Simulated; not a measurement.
Job for the program: R-PBE/def2-TZVPP on CH4O (SMILES CO), a point of a torsion scan.

Input:
```yaml
crystal:
  periodic: [false, false, false]
  atoms:
    - {symbol: C, position_ang: [-0.37099038, -0.02331779, 0.01033886]}
    - {symbol: O, position_ang: [0.93289349, -0.43138120, -0.35089376]}
    - {symbol: H, position_ang: [-0.55031136, -0.09781486, 1.08302615]}
    - {symbol: H, position_ang: [-1.09874715, -0.65061042, -0.51149747]}
    - {symbol: H, position_ang: [-0.51856878, 1.01497368, -0.29884666]}
    - {symbol: H, position_ang: [1.41964608, -0.70077883, 0.43121012]}
basis:
  gaussian:
    orbitals: def2-TZVPP
hamiltonian:
  xc: {name: PBE}
scf: {lower_state_search: off}
```

The log:

```
WARN dft: RAYON_NUM_THREADS=2 ignored (pool sized by the plan → 2); use --threads N
Functional definition: PBE
these checks for a lower state are left out or cut short: stability, starts, cluster_reference, orbital_swaps, neighbouring_geometries, increment
integrals: 0.02 GiB planned
567 factors; their error is unknown
mean field: 0.27 GiB planned
mean field evaluation 1: about -3139.4421 eV, gradient 6.0e1 eV
mean field evaluation 2: about -3124.4367 eV, gradient 1.0e2 eV
mean field evaluation 4: about -3146.3845 eV, gradient 6.8e0 eV
mean field evaluation 8: about -3146.4706 eV, gradient 2.0e-2 eV
mean field evaluation 16: about -3146.4574 eV, gradient 7.4e-6 eV
mean field -3146.45735231 eV, -115.6301749519 hartree, gradient 7.4e-6 eV, S^2 0.000000; 0 other end points of the search recorded, 0 dependent functions left out
reference -3146.45738444 eV, -115.6301761328 hartree; 9, 9 occupied and 109, 109 virtual orbitals, 567 factors
Total energy: -3146.45738444 eV, -115.6301761328 hartree
Checks for a lower state left out: stability, starts, cluster_reference, orbital_swaps, neighbouring_geometries, increment
```

Self-consistency was reached.

Cost: about 0.5 core-seconds (a rough figure).
